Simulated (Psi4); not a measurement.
# PH2 (SMILES [PH2]): UPBE0/def2-TZVP (sweep point 7)

Aim: the vertical ionisation energy of PH2 at UPBE0/def2-TZVP (sweep point 7), from 2 runs. 

Program for the calculation: Psi4 1.11.

4 further runs of the same task are left out: 4 set aside as unsound or not needed.

## Step 1: The system as given

PH2 has 3 atoms, charge 0, and is taken as a doublet. As SMILES, `[PH2]`. Geometry: relaxed at PBE0-D4/def2-TZVP.

Bond lengths: P1–H2 1.424 Å, P1–H3 1.424 Å. Angles: H2–P1–H3 91.5°.

## Step 2: The energy at UPBE0/def2-TZVP (sweep point 7)

h2p.inp reads:

```
memory 1600 MB

molecule system {
  0 2
  P      0.99348572    -0.58462457     0.48794618
  H      0.21663820     1.98702812     0.33400909
  H     -1.21012392    -1.40240355    -0.82197417
  units au
  symmetry c1
}

set globals {
  reference uks
  puream true
  scf_type pk
  dft_radial_points 150
  dft_spherical_points 974
  maxiter 100
}

energy_value, wavefunction = energy('pbe0/def2-TZVP', return_wfn=True)
```

Command:

```sh
$ psi4 -i h2p.inp -o h2p.out -n 1
```

h2p.out:

```text
[...]
  Running in c1 symmetry.
[...]
  Nuclear repulsion =   11.408385686419805
[...]
  Multiplicity = 2
[...]
  Nalpha       = 9
  Nbeta        = 8
[...]
    Number of basis functions: 49
[...]
   @UKS iter   1:  -342.34915023479425   -3.05019e-01   6.81558e-03 ADIIS/DIIS
[...]
   @UKS iter   7:  -342.38060160665333   -5.37233e-08   8.86412e-07 DIIS
[...]
   @S^2 Observed:                7.571464702E-01
[...]
    Orbital Energies [Eh]
    ---------------------
    Alpha Occupied:
       1A    -77.223775     2A     -6.620233     3A     -4.761647
       4A     -4.753847     5A     -4.750824     6A     -0.655611
       7A     -0.399375     8A     -0.322389     9A     -0.265295
    Alpha Virtual:
      10A      0.024948    11A      0.040744    12A      0.182126
      13A      0.189579    14A      0.234419    15A      0.248830
      16A      0.250858    17A      0.255345    18A      0.257124
      19A      0.351005    20A      0.473015    21A      0.531339
      22A      0.591340    23A      1.162487    24A      1.174561
      25A      1.197632    26A      1.212350    27A      1.214673
[...]
  @UKS Final Energy:  -342.38060160665333
   => Energetics <=
    Nuclear Repulsion Energy =             11.4083856864198054
    One-Electron Energy =                -495.6956019638594171
    Two-Electron Energy =                 159.8879529336131213
    DFT Exchange-Correlation Energy =     -17.9813382628268315
    Empirical Dispersion Energy =           0.0000000000000000
    VV10 Nonlocal Energy =                  0.0000000000000000
    Total Energy =                       -342.3806016066533289
[...]
 Multipole Moments:
 ------------------------------------------------------------------------------------
     Multipole            Electronic (a.u.)      Nuclear  (a.u.)        Total (a.u.)
 ------------------------------------------------------------------------------------
 L = 1.  Multiply by 2.5417464519 to convert [e a0] to [Debye]
 Dipole X            :          1.3710705           -1.5940472           -0.2229767
 Dipole Y            :         -0.7282888            0.8467280            0.1184392
 Dipole Z            :         -0.0000000            0.0000000           -0.0000000
 Magnitude           :                                                    0.2524806
[...]
```

Wall time 13 s (1 thread of Intel Xeon at 2.70GHz, shared host); peak memory 0.81 GiB.

## Step 3: The singlet cation, same level

calc.dat reads:

```
memory 1600 MB

molecule molecule1 {
  1 1
  P      0.99348572    -0.58462457     0.48794618
  H      0.21663820     1.98702812     0.33400909
  H     -1.21012392    -1.40240355    -0.82197417
  units au
  symmetry c1
}

set puream true
set scf_type pk
set dft_radial_points 150
set dft_spherical_points 974

result = energy('pbe0/def2-TZVP')
```

Command:

```sh
$ psi4 -n 1 calc.dat calc.out
```

calc.out:

```text
[...]
  Running in c1 symmetry.
[...]
  Nuclear repulsion =   11.408385686419805
[...]
  Multiplicity = 1
[...]
  Nalpha       = 8
  Nbeta        = 8
[...]
    Number of basis functions: 49
[...]
   @RKS iter   1:  -342.00541018041946    3.87210e-02   4.71217e-03 DIIS/ADIIS
[...]
   @RKS iter   6:  -342.01318302381725   -1.27931e-08   8.65144e-07 DIIS
[...]
    Orbital Energies [Eh]
    ---------------------
    Doubly Occupied:
       1A    -77.604996     2A     -6.994318     3A     -5.138133
       4A     -5.124857     5A     -5.121775     6A     -0.961812
       7A     -0.700125     8A     -0.623528
[...]
  @RKS Final Energy:  -342.01318302381725
   => Energetics <=
    Nuclear Repulsion Energy =             11.4083856864198054
    One-Electron Energy =                -489.7327211046907678
    Two-Electron Energy =                 154.0652880809481076
    DFT Exchange-Correlation Energy =     -17.7541356864944007
    Empirical Dispersion Energy =           0.0000000000000000
    VV10 Nonlocal Energy =                  0.0000000000000000
    Total Energy =                       -342.0131830238172483
[...]
 Multipole Moments:
 ------------------------------------------------------------------------------------
     Multipole            Electronic (a.u.)      Nuclear  (a.u.)        Total (a.u.)
 ------------------------------------------------------------------------------------
 L = 1.  Multiply by 2.5417464519 to convert [e a0] to [Debye]
 Dipole X            :          1.1896682           -1.5940472           -0.4043790
 Dipole Y            :         -0.6319299            0.8467280            0.2147981
 Dipole Z            :         -0.0000000            0.0000000           -0.0000000
 Magnitude           :                                                    0.4578871
[...]
```

Wall time 8.4 s (1 thread of Intel Xeon at 2.70GHz, shared host); peak memory 0.81 GiB.

## Step 4: Summary of results

At UPBE0/def2-TZVP (sweep point 7):

```
                                          quantity          value
                         doublet PH2: total energy  -342.38060 Eh
                        doublet PH2: dipole moment         0.64 D
   doublet PH2: HOMO energy (highest over α and β)       -7.22 eV
    doublet PH2: LUMO energy (lowest over α and β)       -3.03 eV
                                 doublet PH2: ⟨S²⟩          0.757
                      singlet cation: total energy  -342.01318 Eh
                       singlet cation: HOMO energy      -16.97 eV
                       singlet cation: LUMO energy      -12.66 eV
                     singlet cation: HOMO–LUMO gap        4.30 eV
vertical ionisation energy (to the singlet cation)       9.998 eV
```

**Reading.** The vertical ionisation energy comes to 10.00 eV (231 kcal/mol). Only the singlet of the ionised species was computed; a triplet could lie lower.
